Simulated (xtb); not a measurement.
xtb input (GFN2-xTB):

```bash
xtb mol.xyz --gfn 2 --ohess tight --chrg 0 --uhf 2
```
mol.xyz:
```
4

C     -0.58907937     0.08511906    -0.17709677
C      0.57811662    -0.10608411     0.22931818
H     -1.56901180     0.25302377    -0.51898301
H      1.50891462    -0.21348652     0.51703130
```

End of the output:

```
    mode    ω/cm⁻¹     T·S(HO)/kcal·mol⁻¹    T·S(FR)/kcal·mol⁻¹   T·S(vib)
   ------------------------------------------------------------------------
   ------------------------------------------------------------------------

   temp. (K)  partition function   enthalpy   heat capacity  entropy
                                   cal/mol     cal/K/mol   cal/K/mol   J/K/mol
 298.15  VIB   1.05                  118.815      1.659      0.497
         ROT   658.                  888.752      2.981     15.877
         INT   692.                 1007.567      4.640     16.374
         TR   0.129E+27             1481.254      4.968     35.691
         TOT                        2488.8210     9.6085    52.0652   217.8408
Note: The following floating-point exceptions are signalling: IEEE_DENORMAL
normal termination of xtb

       T/K    H(0)-H(T)+PV         H(T)/Eh          T*S/Eh         G(T)/Eh
   ------------------------------------------------------------------------
    298.15    0.396619E-02    0.266804E-01    0.247379E-01    0.194257E-02
   ------------------------------------------------------------------------

         :::::::::::::::::::::::::::::::::::::::::::::::::::::
         ::                  THERMODYNAMIC                  ::
         :::::::::::::::::::::::::::::::::::::::::::::::::::::
         :: total free energy          -5.030669717781 Eh   ::
         ::.................................................::
         :: total energy               -5.032612288140 Eh   ::
         :: zero point energy           0.022714243229 Eh   ::
         :: G(RRHO) w/o ZPVE           -0.020771672870 Eh   ::
         :: G(RRHO) contrib.            0.001942570359 Eh   ::
         :::::::::::::::::::::::::::::::::::::::::::::::::::::

optimized geometry written to: xtbopt.xyz

           -------------------------------------------------
          | TOTAL ENERGY               -5.032612288140 Eh   |
          | TOTAL ENTHALPY             -5.005931856235 Eh   |
          | TOTAL FREE ENERGY          -5.030669717781 Eh   |
          | GRADIENT NORM               0.000064195187 Eh/α |
          | HOMO-LUMO GAP               2.861791185339 eV   |
           -------------------------------------------------

------------------------------------------------------------------------
------------------------------------------------------------------------
 total:
 SCF:
 ANC optimizer:
 analytical hessian:
```
